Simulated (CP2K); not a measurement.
# HBS (hydrogen boron sulfide) at Pade/SZV-MOLOPT-SR-GTH (core potential)

What is the energy change on altering one bond length of HBS (hydrogen boron sulfide) at Pade/SZV-MOLOPT-SR-GTH (core potential)? 

The results are computed with CP2K 2026.2.

10 further runs of the same task are left out: 8 that didn't finish, 2 set aside as unsound or not needed.

**1. Starting point**

HBS: 3 atoms, total charge 0, spin state singlet. As SMILES, `B=S`. The coordinates come from a PBE0-D4/def2-TZVP relaxation.

Bond lengths: B1–S2 1.598 Å, B1–H3 1.175 Å. Angles: S2–B1–H3 180.0°.

**2. A single-point energy at Pade/SZV-MOLOPT-SR-GTH (core potential)**

File mol.inp:

```
&GLOBAL
  PROJECT_NAME mol
  RUN_TYPE ENERGY
  PRINT_LEVEL MEDIUM
&END GLOBAL
&FORCE_EVAL
  METHOD QS
  &DFT
    BASIS_SET_FILE_NAME BASIS_MOLOPT
    POTENTIAL_FILE_NAME GTH_POTENTIALS
    CHARGE 0
    MULTIPLICITY 1
    &QS
      METHOD GPW
      EPS_DEFAULT 1.0E-10
    &END QS
    &MGRID
      CUTOFF 400
      REL_CUTOFF 50
      NGRIDS 4
    &END MGRID
    &POISSON
      PERIODIC NONE
      POISSON_SOLVER MULTIPOLE
    &END POISSON
    &SCF
      SCF_GUESS ATOMIC
      EPS_SCF 1.0E-06
      MAX_SCF 150
      ADDED_MOS 5
      &DIAGONALIZATION
        ALGORITHM STANDARD
      &END DIAGONALIZATION
      &MIXING
        METHOD DIRECT_P_MIXING
        ALPHA 0.4
      &END MIXING
    &END SCF
    &XC
      &XC_FUNCTIONAL PADE
      &END XC_FUNCTIONAL
    &END XC
    &PRINT
      &MOMENTS
        PERIODIC F
        REFERENCE COM
        MAX_MOMENT 1
      &END MOMENTS
      &MO ON
        ENERGIES T
        OCCUPATION_NUMBERS T
        NDIGITS 6
        &EACH
          QS_SCF 0
        &END EACH
        ADD_LAST NUMERIC
      &END MO
      &HIRSHFELD OFF
      &END HIRSHFELD
    &END PRINT
  &END DFT
  &SUBSYS
    &CELL
      ABC [angstrom] 7.8 7.3 9.7
      PERIODIC NONE
    &END CELL
    &COORD
      UNIT bohr
      B     -0.0730568    -0.0275144     0.2546406
      S      0.7543220     0.2789992    -2.6329365
      H     -0.6812652    -0.2514848     2.3782770
    &END COORD
    &TOPOLOGY
      &CENTER_COORDINATES
      &END CENTER_COORDINATES
    &END TOPOLOGY
    &KIND B
      BASIS_SET SZV-MOLOPT-SR-GTH-q3
      POTENTIAL GTH-PADE-q3
    &END KIND
    &KIND S
      BASIS_SET SZV-MOLOPT-SR-GTH-q6
      POTENTIAL GTH-PADE-q6
    &END KIND
    &KIND H
      BASIS_SET SZV-MOLOPT-SR-GTH-q1
      POTENTIAL GTH-PADE-q1
    &END KIND
  &END SUBSYS
&END FORCE_EVAL
```

Launch:

```console
$ OMP_NUM_THREADS=1 cp2k.psmp mol.inp > mol.out
```

The log of the run (excerpt; [...] marks lines left out):

```text
CP2K| version string:                                       CP2K version 2026.2
[...]
 GLOBAL| Method name                                                        CP2K
[...]
 GLOBAL| Run type                                                         ENERGY
[...]
 *** WARNING in qs_environment.F:2210 :: More added MOs requested than     ***
 *** available. The full set of unoccupied MOs will be used. Use           ***
 *** 'ADDED_MOS -1' to always use all available MOs and to get rid of this ***
[...]
 DFT| Spin restricted Kohn-Sham (RKS) calculation                            RKS
 DFT| Multiplicity                                                             1
[...]
 DFT| Charge                                                                   0
[...]
 FUNCTIONAL| PADE:
 QS| Method:                                                                 GPW
[...]
 QS| Density cutoff [a.u.]:                                                200.0
[...]
 QS| Relative density cutoff [a.u.]:                                        25.0
[...]
                             - Atoms:                                          3
[...]
                             - Spherical basis functions:                      9
[...]
 Number of electrons:                                                         10
[...]
     1 P_Mix/Diag. 0.40E+00    0.2     1.14571222       -13.1026598759 -1.31E+01
[...]
    14 DIIS/Diag.  0.21E-06    0.2     0.00000029       -13.4613295330 -8.41E-10
  *** SCF run converged in    14 steps ***
[...]
  Overlap energy of the core charge distribution:               0.00000797235481
  Self energy of the core charge distribution:                -31.44086915065802
  Core Hamiltonian energy:                                      8.61774449562535
  Hartree energy:                                              13.01187539239029
  Exchange-correlation energy:                                 -3.65008824268644
  Total energy:                                               -13.46132953297400
[...]
                     Mulliken Population Analysis
 #  Atom  Element  Kind  Atomic population                           Net charge
       1     B        1          3.346773                             -0.346773
       2     S        2          5.747014                              0.252986
       3     H        3          0.906213                              0.093787
 # Total charge                             10.000000                 -0.000000
[...]
  Dipole moment [Debye]
    X=  0.1327365E+00 Y=  0.4931919E-01 Z= -0.4601920E+00  Total=      0.4814853
 ENERGY| Total FORCE_EVAL ( QS ) energy [hartree]            -13.461329532974002
[...]
```

Run time: 3.6 s. Hardware: 1 thread of Arm Neoverse V1, shared host; peak memory 0.47 GiB.

**3. The distorted shape at the same level**

File molecule.xyz:

```xyz
3

B      0.009618     0.003218    -0.033820
S      0.447448     0.165418    -1.561860
H     -0.360510    -0.133080     1.258530
```

File run.inp:

```
&GLOBAL
  PROJECT run
  RUN_TYPE ENERGY
  PRINT_LEVEL MEDIUM
&END GLOBAL

&FORCE_EVAL
  METHOD QS
  &DFT
    BASIS_SET_FILE_NAME BASIS_MOLOPT
    POTENTIAL_FILE_NAME GTH_POTENTIALS
    &QS
      METHOD GPW
      EPS_DEFAULT 1.0E-10
    &END QS
    # real-space grids
    &MGRID
      CUTOFF 400
      REL_CUTOFF 50
      NGRIDS 4
    &END MGRID
    &POISSON
      PERIODIC NONE
      POISSON_SOLVER MULTIPOLE
    &END POISSON
    # SCF settings
    &SCF
      SCF_GUESS ATOMIC
      EPS_SCF 1.0E-06
      MAX_SCF 40
      &OT
        MINIMIZER CG
        PRECONDITIONER FULL_ALL
      &END OT
      &OUTER_SCF
        EPS_SCF 1.0E-06
        MAX_SCF 10
      &END OUTER_SCF
    &END SCF
    # functional
    &XC
      &XC_FUNCTIONAL PADE
      &END XC_FUNCTIONAL
    &END XC
    # extra output
    &PRINT
      &MOMENTS
        PERIODIC F
        REFERENCE COM
        MAX_MOMENT 1
      &END MOMENTS
      &MO_CUBES
        NLUMO 1
        NHOMO -1
        WRITE_CUBE F
      &END MO_CUBES
      &HIRSHFELD OFF
      &END HIRSHFELD
    &END PRINT
  &END DFT
  # structure
  &SUBSYS
    &CELL
      ABC 7.8 7.3 9.8
      PERIODIC NONE
    &END CELL
    &TOPOLOGY
      COORD_FILE_NAME molecule.xyz
      COORD_FILE_FORMAT XYZ
      &CENTER_COORDINATES
      &END CENTER_COORDINATES
    &END TOPOLOGY
    &KIND B
      BASIS_SET SZV-MOLOPT-SR-GTH-q3
      POTENTIAL GTH-PADE-q3
    &END KIND
    &KIND S
      BASIS_SET SZV-MOLOPT-SR-GTH-q6
      POTENTIAL GTH-PADE-q6
    &END KIND
    &KIND H
      BASIS_SET SZV-MOLOPT-SR-GTH-q1
      POTENTIAL GTH-PADE-q1
    &END KIND
  &END SUBSYS
&END FORCE_EVAL
```

Launch:

```console
$ OMP_NUM_THREADS=1 cp2k.psmp -i run.inp > run.out 2>&1
```

The log of the run (excerpt; [...] marks lines left out):

```text
CP2K| version string:                                       CP2K version 2026.2
[...]
 GLOBAL| Method name                                                        CP2K
[...]
 GLOBAL| Run type                                                         ENERGY
[...]
 DFT| Spin restricted Kohn-Sham (RKS) calculation                            RKS
 DFT| Multiplicity                                                             1
[...]
 DFT| Charge                                                                   0
[...]
 FUNCTIONAL| PADE:
 QS| Method:                                                                 GPW
[...]
 QS| Density cutoff [a.u.]:                                                200.0
[...]
 QS| Relative density cutoff [a.u.]:                                        25.0
[...]
                             - Atoms:                                          3
[...]
                             - Spherical basis functions:                      9
[...]
 Number of electrons:                                                         10
[...]
     1 OT CG       0.15E+00    0.2     0.49183428       -13.1154366794 -1.31E+01
[...]
    20 OT CG       0.84E-01    0.2     0.00000099       -13.4472062686 -8.38E-12
  *** SCF run converged in    20 steps ***
[...]
  Overlap energy of the core charge distribution:               0.00000352825479
  Self energy of the core charge distribution:                -31.44086915065802
  Core Hamiltonian energy:                                      8.56975276082115
  Hartree energy:                                              13.04791232921159
  Exchange-correlation energy:                                 -3.62400573619453
  Total energy:                                               -13.44720626856502
[...]
                     Mulliken Population Analysis
 #  Atom  Element  Kind  Atomic population                           Net charge
       1     B        1          3.340078                             -0.340078
       2     S        2          5.755576                              0.244424
       3     H        3          0.904346                              0.095654
 # Total charge                             10.000000                  0.000000
[...]
  Dipole moment [Debye]
    X=  0.8986760E-01 Y=  0.3351015E-01 Z= -0.3104447E+00  Total=      0.3249231
[...]
 HOMO - LUMO gap [eV] :    6.450594
 ENERGY| Total FORCE_EVAL ( QS ) energy [hartree]            -13.447206268565020
[...]
```

Wall time 6.9 s (1 thread of Arm Neoverse V1, shared host); peak memory 0.47 GiB.

**4. What came out**

Level: Pade/SZV-MOLOPT-SR-GTH (core potential).

| quantity | value |
| --- | --- |
| first shape: total energy | -13.46133 Eh |
| first shape: dipole moment | 0.48 D |
| first shape: HOMO energy | -5.39 eV |
| first shape: LUMO energy | 1.01 eV |
| first shape: HOMO–LUMO gap | 6.40 eV |
| distorted shape: total energy | -13.44721 Eh |
| distorted shape: dipole moment | 0.32 D |
| distorted shape: HOMO energy | -5.32 eV |
| distorted shape: LUMO energy | 1.14 eV |
| distorted shape: HOMO–LUMO gap | 6.45 eV |
| energy change with the B1–H3 bond stretched from 1.175 to 1.351 Å | 0.384 eV |

What this shows: With the B1–H3 bond stretched from 1.175 to 1.351 Å the energy rises by 0.38 eV (8.9 kcal/mol). The first shape isn't relaxed at this level, so the change isn't measured from a minimum. The minimal basis adds a large error of its own.
